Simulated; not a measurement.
```xyz
15

C    -1.463   -0.023    1.618
C    -0.846    0.498    0.331
C     0.447   -0.217   -0.031
C     1.055    0.298   -1.320
S     2.635   -0.469   -1.762
H    -1.697   -1.088    1.539
H    -2.388    0.504    1.861
H    -0.777    0.102    2.461
H    -1.563    0.390   -0.491
H    -0.651    1.572    0.424
H     0.255   -1.292   -0.127
H     1.176   -0.109    0.778
H     1.287    1.364   -1.235
H     0.358    0.192   -2.155
H     2.171   -1.722   -1.891
```

Total charge 0; spin multiplicity 1.

Problem. List the r2SCAN/def2-TZVPP orbital energies in eV. (Estimate.)

Solution. The calculation gave: Occupied: -2408.87, -273.89, -273.10, -273.09, -272.81, -213.28, -157.39, -157.29, -157.12, -21.38, -19.96, -17.94, -15.87, -15.11, -12.42, -11.28, -11.12, -10.62, -9.61, -9.36, -8.96, -8.56, -8.21, -7.88, -5.72. Lowest empty: 0.02, 1.16, 1.26, 1.99, 2.14, 2.55, 3.21, 3.33.
